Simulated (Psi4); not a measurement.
# C4H10S (1-butanethiol) at B3LYP/6-31G(d) (spherical functions)

Aim: the vertical singlet–triplet gap of C4H10S (1-butanethiol) at B3LYP/6-31G* (spherical functions), from 2 runs. 

The calculation is run with Psi4 1.11.

1 further run of the same task is left out (set aside as unsound or not needed).

## Step 1: The system as given

C4H10S has 15 atoms, charge 0, and is taken as a singlet. As SMILES, `CCCCS`. The coordinates come from a PBE0-D4/def2-TZVP relaxation. This is one conformer, not always the lowest.

Bond lengths: C1–C2 1.519 Å, C2–C3 1.521 Å, C3–C4 1.516 Å, C4–S5 1.811 Å, C1–H6 1.093 Å, C1–H7 1.092 Å, C1–H8 1.093 Å, C2–H9 1.096 Å, C2–H10 1.096 Å, C3–H11 1.096 Å, C3–H12 1.095 Å, C4–H13 1.094 Å, C4–H14 1.093 Å, S5–H15 1.343 Å. Some angles: C1–C2–C3 112.7°, C2–C3–C4 112.6°, C3–C4–S5 114.4°, C1–C2–H9 109.7°, C1–C2–H10 109.7°, C3–C2–H9 109.4°, C3–C2–H10 109.2°, C2–C1–H6 111.1°, C2–C1–H7 111.5°, C2–C1–H8 111.1°.

## Step 2: A single-point energy at B3LYP/6-31G(d) (spherical functions)

Input file c4h10s.in:

```
memory 1600 MB

molecule {
  0 1
  C
  C 1 R2
  C 2 R3 1 A3
  C 3 R4 2 A4 1 D4
  S 4 R5 3 A5 2 D5
  H 1 R6 2 A6 3 D6
  H 1 R7 6 A7 2 D7
  H 1 R8 7 A8 6 D8
  H 2 R9 1 A9 7 D9
  H 2 R10 9 A10 3 D10
  H 3 R11 4 A11 5 D11
  H 3 R12 11 A12 4 D12
  H 4 R13 3 A13 12 D13
  H 4 R14 13 A14 3 D14
  H 5 R15 4 A15 14 D15

  R2 = 1.51888
  R3 = 1.521256
  A3 = 112.6762
  R4 = 1.515915
  A4 = 112.55551
  D4 = 179.63728
  R5 = 1.811179
  A5 = 114.40897
  D5 = 177.46323
  R6 = 1.093389
  A6 = 111.10775
  D6 = -59.93326
  R7 = 1.092149
  A7 = 107.7189
  D7 = 122.43656
  R8 = 1.093431
  A8 = 107.72111
  D8 = -115.6861
  R9 = 1.096174
  A9 = 109.65937
  D9 = -58.08509
  R10 = 1.096136
  A10 = 106.05318
  D10 = 117.66747
  R11 = 1.096339
  A11 = 109.23005
  D11 = -60.74878
  R12 = 1.094796
  A12 = 106.15598
  D12 = -117.55679
  R13 = 1.093766
  A13 = 110.4918
  D13 = -62.39471
  R14 = 1.092513
  A14 = 106.8125
  D14 = 121.03909
  R15 = 1.342844
  A15 = 96.74584
  D15 = -63.17921
  units angstrom
  symmetry c1
  no_reorient
  no_com
}

set basis 6-31G*
set puream true
set e_convergence 1e-09
set d_convergence 1e-08
set scf_type pk
set dft_radial_points 99
set dft_spherical_points 590

e_tot, wfn = energy('b3lyp', return_wfn=True)
oeprop(wfn, 'QUADRUPOLE', 'LOWDIN_CHARGES', 'MULLIKEN_CHARGES')
print_variables()
```

Started as:

```bash
psi4 -n 1 c4h10s.in c4h10s.out
```

c4h10s.out:

```text
Psi4 1.11 release

   => Loading Basis Set <=

    Name: 6-31G*
    Role: ORBITAL
    Keyword: BASIS

         ---------------------------------------------------------
                                   SCF
                              RKS Reference
                        1 Threads,   1525 MiB Core
         ---------------------------------------------------------

  ==> Geometry <==

    Molecular point group: c1
    Full point group: C1

    Geometry (in Angstrom), charge = 0, multiplicity = 1:

       Center              X                  Y                   Z               Mass
    ------------   -----------------  -----------------  -----------------  -----------------
         C            0.009212251621     1.545768848579    -2.719400996793    12.000000000000
         C            0.009212251621     1.545768848579    -1.200520996793    12.000000000000
         C            0.009212251621     0.142108507176    -0.614042128026    12.000000000000
         C            0.018074861712     0.145290870448     0.901843624243    12.000000000000
         S           -0.054547522900    -1.500628874105     1.654202284581    31.972071174400
         H            0.891987629381     1.034726275749    -3.113155522477     1.007825032230
         H            0.006837647129     2.561689528436    -3.120261286286     1.007825032230
         H           -0.871518318390     1.030742663040    -3.112660507827     1.007825032230
         H            0.884166517403     2.093538390177    -0.831737862195     1.007825032230
         H           -0.867300469507     2.091079152533    -0.831907035313     1.007825032230
         H            0.885654922021    -0.406097216109    -0.979114632305     1.007825032230
         H           -0.865999683123    -0.413018016207    -0.966769918163     1.007825032230
         H           -0.867126803423     0.658096512942     1.288848078770     1.007825032230
         H            0.888061170191     0.680016874068     1.290143224140     1.007825032230
         H            1.101413408372    -1.957501985206     1.146017973467     1.007825032230

  Running in c1 symmetry.

  Rotational constants: A =      0.54692  B =      0.04414  C =      0.04239 [cm^-1]
  Rotational constants: A =  16396.19609  B =   1323.38383  C =   1270.79519 [MHz]
  Nuclear repulsion =  223.871490979575867

  Charge       = 0
  Multiplicity = 1
  Electrons    = 50
  Nalpha       = 25
  Nbeta        = 25

  ==> Algorithm <==

  SCF Algorithm Type is PK.
  DIIS enabled.
  MOM disabled.
  Fractional occupation disabled.
  Guess Type is SAD.
  Energy threshold   = 1.00e-09
  Density threshold  = 1.00e-08
  Integral threshold = 1.00e-12

  ==> Primary Basis <==

  Basis Set: 6-31G*
    Blend: 6-31G*
    Number of shells: 52
    Number of basis functions: 94
    Number of Cartesian functions: 99
    Spherical Harmonics?: true
    Max angular momentum: 2

  ==> DFT Potential <==

   => LibXC <=

    Version 7.1.2

   => Composite Functional: B3LYP <=

    B3LYP Hyb-GGA Exchange-Correlation Functional

    Deriv               =              1
    GGA                 =           TRUE
    Meta                =          FALSE

    Exchange Hybrid     =           TRUE
    MP2 Hybrid          =          FALSE

   => Exchange Functionals <=

    0.0800   Slater exchange
    0.7200         Becke 88

   => Exact (HF) Exchange <=

    0.2000               HF

   => Correlation Functionals <=

    0.1900   Vosko, Wilk & Nusair (VWN5_RPA)
    0.8100   Lee, Yang & Parr

   => LibXC Density Thresholds  <==

    XC_HYB_GGA_XC_B3LYP:  1.00E-15

   => Molecular Quadrature <=

    Radial Scheme          =       TREUTLER
    Pruning Scheme         =           NONE
    Nuclear Scheme         =       TREUTLER

    Blocking Scheme        =         OCTREE
    BS radius alpha        =              1
    Pruning alpha          =              1
    Radial Points          =             99
    Spherical Points       =            590
    Total Points           =         814806
    Total Blocks           =           5620
    Max Points             =            256
    Max Functions          =             90
    Weights Tolerance      =       1.00E-15

  ==> Integral Setup <==

  Using in-core PK algorithm.
   Calculation information:
      Number of atoms:                  15
      Number of AO shells:              52
      Number of primitives:            127
      Number of atomic orbitals:        99
      Number of basis functions:        94

      Integral cutoff                 1.00e-12
      Number of threads:                 1

  Performing in-core PK
  Using 19940690 doubles for integral storage.
  We computed 815142 shell quartets total.
  Whereas there are 950131 unique shell quartets.

  ==> DiskJK: Disk-Based J/K Matrices <==

    J tasked:                  Yes
    K tasked:                  Yes
    wK tasked:                  No
    Memory [MiB]:              595
    Schwarz Cutoff:          1E-12

  Cached 25.0% of DFT collocation blocks in 0.428 [GiB].

  Minimum eigenvalue in the overlap matrix is 4.5050842375E-03.
  Reciprocal condition number of the overlap matrix is 8.1618203023E-04.
    Using symmetric orthogonalization.

  ==> Pre-Iterations <==

  SCF Guess: Superposition of Atomic Densities via on-the-fly atomic UHF (no occupation information).

   -------------------------
    Irrep   Nso     Nmo
   -------------------------
     A         94      94
   -------------------------
    Total      94      94
   -------------------------

  ==> Iterations <==

                        Total Energy        Delta E     RMS |[F,P]|

   @RKS iter SAD:  -556.03730098753044   -5.56037e+02   0.00000e+00
   @RKS iter   1:  -556.23779537802466   -2.00494e-01   8.93313e-03 DIIS/ADIIS
   @RKS iter   2:  -556.05277460498678    1.85021e-01   1.07144e-02 DIIS/ADIIS
   @RKS iter   3:  -556.63112089837466   -5.78346e-01   8.37945e-04 DIIS/ADIIS
   @RKS iter   4:  -556.63412066355932   -2.99977e-03   4.05908e-04 DIIS/ADIIS
   @RKS iter   5:  -556.63490652052610   -7.85857e-04   9.57057e-05 DIIS
   @RKS iter   6:  -556.63494606018969   -3.95397e-05   2.10243e-05 DIIS
   @RKS iter   7:  -556.63494817679805   -2.11661e-06   5.10413e-06 DIIS
   @RKS iter   8:  -556.63494829650392   -1.19706e-07   1.27434e-06 DIIS
   @RKS iter   9:  -556.63494830357013   -7.06621e-09   3.38928e-07 DIIS
   @RKS iter  10:  -556.63494830411139   -5.41263e-10   4.71595e-08 DIIS
   @RKS iter  11:  -556.63494830412219   -1.08002e-11   1.49963e-08 DIIS
   @RKS iter  12:  -556.63494830412208    1.13687e-13   3.03144e-09 DIIS
  Energy and wave function converged.

  ==> Post-Iterations <==

   Electrons on quadrature grid:
      Ntotal   =   49.9999999411 ; deviation = -5.885e-08

    Orbital Energies [Eh]
    ---------------------

    Doubly Occupied:

       1A    -88.848035     2A    -10.207142     3A    -10.179237
       4A    -10.177965     5A    -10.168121     6A     -7.927137
       7A     -5.891385     8A     -5.887610     9A     -5.880615
      10A     -0.818765    11A     -0.767229    12A     -0.692860
      13A     -0.615729    14A     -0.586894    15A     -0.486719
      16A     -0.442612    17A     -0.436677    18A     -0.417450
      19A     -0.381452    20A     -0.371055    21A     -0.357608
      22A     -0.342219    23A     -0.331756    24A     -0.313347
      25A     -0.232553

    Virtual:

      26A      0.032723    27A      0.079246    28A      0.092832
      29A      0.118482    30A      0.122620    31A      0.145882
      32A      0.167741    33A      0.170644    34A      0.176619
      35A      0.190332    36A      0.192607    37A      0.233902
      38A      0.244803    39A      0.255528    40A      0.355710
      41A      0.368111    42A      0.390642    43A      0.405665
      44A      0.487853    45A      0.510582    46A      0.534735
      47A      0.548259    48A      0.584252    49A      0.612186
      50A      0.629173    51A      0.663477    52A      0.689112
      53A      0.728502    54A      0.760334    55A      0.773450
      56A      0.813367    57A      0.844768    58A      0.861320
      59A      0.873678    60A      0.886992    61A      0.902977
      62A      0.908072    63A      0.926950    64A      0.932215
      65A      0.953511    66A      0.964971    67A      0.981682
      68A      1.009021    69A      1.105921    70A      1.142304
      71A      1.164949    72A      1.378732    73A      1.453993
      74A      1.460678    75A      1.482393    76A      1.627067
      77A      1.705182    78A      1.829350    79A      1.878662
      80A      1.911682    81A      1.952032    82A      1.956201
      83A      2.010915    84A      2.060998    85A      2.137753
      86A      2.252463    87A      2.256170    88A      2.267459
      89A      2.389591    90A      2.401433    91A      2.402864
      92A      2.564064    93A      2.682995    94A      2.759681

    Final Occupation by Irrep:
              A
    DOCC [    25 ]
    NA   [    25 ]
    NB   [    25 ]

  @RKS Final Energy:  -556.63494830412208

   => Energetics <=

    Nuclear Repulsion Energy =            223.8714909795758672
    One-Electron Energy =               -1205.9214465356826622
    Two-Electron Energy =                 466.7702522986172085
    DFT Exchange-Correlation Energy =     -41.3552450466323975
    Empirical Dispersion Energy =           0.0000000000000000
    VV10 Nonlocal Energy =                  0.0000000000000000
    Total Energy =                       -556.6349483041220765

Computation Completed

Properties will be evaluated at   0.000000,   0.000000,   0.000000 [a0]

Properties computed using the SCF density matrix

 Multipole Moments:

 ------------------------------------------------------------------------------------
     Multipole            Electronic (a.u.)      Nuclear  (a.u.)        Total (a.u.)
 ------------------------------------------------------------------------------------

 L = 1.  Multiply by 2.5417464519 to convert [e a0] to [Debye]
 Dipole X            :         -0.8061166            1.1105644            0.3044478
 Dipole Y            :         -6.3753639            6.8726177            0.4972537
 Dipole Z            :          8.1350547           -8.6097508           -0.4746961
 Magnitude           :                                                    0.7518551

 ------------------------------------------------------------------------------------

	total time  =         23 seconds =       0.38 minutes

Properties will be evaluated at   0.000000,   0.000000,   0.000000 [a0]
OEProp: No title given, name of density matrix used for the following properties is 'SCF density'

 Multipole Moments:

 ------------------------------------------------------------------------------------
     Multipole            Electronic (a.u.)      Nuclear  (a.u.)        Total (a.u.)
 ------------------------------------------------------------------------------------

 L = 1.  Multiply by 2.5417464519 to convert [e a0] to [Debye]
 Dipole X            :         -0.8061166            1.1105644            0.3044478
 Dipole Y            :         -6.3753639            6.8726177            0.4972537
 Dipole Z            :          8.1350547           -8.6097508           -0.4746961
 Magnitude           :                                                    0.7518551

 L = 2.  Multiply by 1.3450342976 to convert [e a0^2] to [Debye ang]
 Quadrupole XX       :        -55.7588500           26.5269452          -29.2319048
 Quadrupole XY       :          0.1371081           -1.9318478           -1.7947397
 Quadrupole XZ       :          1.8683014           -1.5550653            0.3132362
 Quadrupole YY       :       -343.3501500          312.3414635          -31.0086865
 Quadrupole YZ       :        335.3513961         -333.6630774            1.6883187
 Quadrupole ZZ       :       -536.6623395          503.4318708          -33.2304687
 Traceless XX        :        256.1649299         -254.2398146            1.9251152
 Traceless YY        :        -31.4263702           31.5747036            0.1483335
 Traceless ZZ        :       -224.7385597          222.6651110           -2.0734487

 ------------------------------------------------------------------------------------
  Mulliken Charges: (a.u.)
   Center  Symbol    Alpha    Beta     Spin     Total
       1     C     3.22045  3.22045  0.00000 -0.44090
       2     C     3.12417  3.12417  0.00000 -0.24834
       3     C     3.11778  3.11778  0.00000 -0.23556
       4     C     3.20844  3.20844  0.00000 -0.41688
       5     S     8.04000  8.04000  0.00000 -0.07999
       6     H     0.42832  0.42832  0.00000  0.14336
       7     H     0.42731  0.42731  0.00000  0.14537
       8     H     0.42736  0.42736  0.00000  0.14528
       9     H     0.43395  0.43395  0.00000  0.13210
      10     H     0.43314  0.43314  0.00000  0.13373
      11     H     0.43418  0.43418  0.00000  0.13163
      12     H     0.42458  0.42458  0.00000  0.15085
      13     H     0.41209  0.41209  0.00000  0.17582
      14     H     0.41348  0.41348  0.00000  0.17304
      15     H     0.45475  0.45475  0.00000  0.09051

   Total alpha = 25.00000, Total beta = 25.00000, Total charge = -0.00000

  Lowdin Charges: (a.u.)
   Center  Symbol    Alpha    Beta     Spin     Total
       1     C     3.18147  3.18147  0.00000 -0.36295
       2     C     3.11743  3.11743  0.00000 -0.23486
       3     C     3.12059  3.12059  0.00000 -0.24117
       4     C     3.16789  3.16789  0.00000 -0.33578
       5     S     8.02557  8.02557  0.00000 -0.05113
       6     H     0.43846  0.43846  0.00000  0.12309
       7     H     0.43700  0.43700  0.00000  0.12601
       8     H     0.43798  0.43798  0.00000  0.12405
       9     H     0.44106  0.44106  0.00000  0.11788
      10     H     0.44066  0.44066  0.00000  0.11869
      11     H     0.44056  0.44056  0.00000  0.11888
      12     H     0.43576  0.43576  0.00000  0.12847
      13     H     0.42900  0.42900  0.00000  0.14200
      14     H     0.43387  0.43387  0.00000  0.13226
      15     H     0.45272  0.45272  0.00000  0.09457

  Total alpha = 25.00000, Total beta = 25.00000, Total charge =  0.00000

  Variable Map:
  ----------------------------------------------------------------------------
  "CURRENT ENERGY"              =>    -556.634948304122
  "CURRENT REFERENCE ENERGY"    =>    -556.634948304122
  "DD SOLVATION ENERGY"         =>       0.000000000000
  "DFT FUNCTIONAL TOTAL ENERGY" =>    -556.634948304122
  "DFT TOTAL ENERGY"            =>    -556.634948304122
  "DFT VV10 ENERGY"             =>       0.000000000000
  "DFT XC ENERGY"               =>     -41.355245046632
  "GRID ELECTRONS ALPHA"        =>      24.999999970575
  "GRID ELECTRONS BETA"         =>      24.999999970575
  "GRID ELECTRONS TOTAL"        =>      49.999999941149
  "NUCLEAR REPULSION ENERGY"    =>     223.871490979576
  "ONE-ELECTRON ENERGY"         =>   -1205.921446535683
  "PCM POLARIZATION ENERGY"     =>       0.000000000000
  "PE ENERGY"                   =>       0.000000000000
  "SCF ITERATION ENERGY"        =>    -556.634948304122
  "SCF ITERATIONS"              =>      12.000000000000
  "SCF TOTAL ENERGY"            =>    -556.634948304122
  "TWO-ELECTRON ENERGY"         =>     466.770252298617
  "XC GRID RADIAL POINTS"       =>      99.000000000000
  "XC GRID SPHERICAL POINTS"    =>     590.000000000000
  "XC GRID TOTAL POINTS"        =>  814806.000000000000

  Array Variable Map:
  ----------------------------------------------------------------------------
  "CURRENT DIPOLE"              =>       0.304447772720 ... -0.474696118237 1 by 3
  "DIPOLE"                      =>       0.304447772720 ... -0.474696118237 1 by 3
  "QUADRUPOLE"                  =>     -29.231904764677 ... -33.230468716581 1 by 6
  "SCF DIPOLE"                  =>       0.304447772720 ... -0.474696118237 1 by 3
  "SCF TOTAL ENERGIES"          =>    -556.037300987530 ... -556.634948304122 1 by 13

    Psi4 run time: 0:00:22.73
```

It took 24 s on 1 thread of Intel Xeon 6975P-C (Granite Rapids), shared host; peak memory 0.87 GiB.

(Part 1 of 2 ends here.)
